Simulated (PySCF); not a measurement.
C3H4FNO.
Numbering: `[CH2:1]=[C:2]([F:3])[C:4]([NH2:5])=[O:6]` (hydrogens: H7, H8 on C1; H9, H10 on N5)

A GFN2-xTB structure was refined with PBE0-D3(BJ)/def2-SVP geometry optimisation, gas phase (PySCF 2.14.0). Its GFN2-xTB values:

```csv
coordinate,GFN2-xTB
C1=C2,1.322 Å
C1–H7,1.074 Å
C1–H8,1.075 Å
C2–F3,1.357 Å
C2–C4,1.495 Å
C4–N5,1.349 Å
C4=O6,1.212 Å
N5–H9,1.006 Å
C1–C2–F3,120.9°
C1–C2–C4,124.2°
C2–C4–N5,114.5°
C2–C4–O6,121.7°
F3–C2–C4,114.9°
N5–C4–O6,123.8°
```

Q: How do these coordinates change at the PBE0-D3(BJ)/def2-SVP level?

A: 
```csv
coordinate,PBE0-D3(BJ)/def2-SVP (Å or °),change
C1–H7,1.090,+0.016
C1–H8,1.090,+0.015
C2–F3,1.342,-0.015
C2–C4,1.501,+0.006
C1=C2,1.327,+0.005
N5–H9,1.011,+0.005
C4–N5,1.353,+0.004
C4=O6,1.213,+0.001
C1–C2–F3,122.0,+1.1
C1–C2–C4,123.4,-0.8
N5–C4–O6,124.6,+0.8
C2–C4–N5,114.0,-0.5
C2–C4–O6,121.4,-0.3
F3–C2–C4,114.6,-0.3
```

The energy falls by 2.0 kJ/mol over 7 energy and gradient evaluations, the largest force component goes from 0.0130 to 6.0e-05 Eh/bohr, and the atoms move by 0.015 Å rms after alignment. Among the bonds, C2–F3, C1–H7 and C1–H8 change most and about equally (-0.015 to +0.016 Å). Bonds longer at the end by more than 0.005 Å: 4 of 9; shorter: 1. Rotational constants go from 5548, 3577, 2175 to 5511, 3605, 2180 MHz.

The run used 104 basis functions and 44 SCF cycles in all.

Stationary, but not proved a minimum. The numbers are those of one conformer.

Conformer computed: `[CH2:1]=[C:2]([F:3])[C:4]([NH2:5])=[O:6]`: C1–C2–C4–N5 179°, H–N5–C4–C2 180°, H–N5–C4–C2 0°.

The PBE0-D3(BJ)/def2-SVP geometry optimisation behind this (10 atoms in its input) took 27 s of wall time on one thread (processor not recorded).
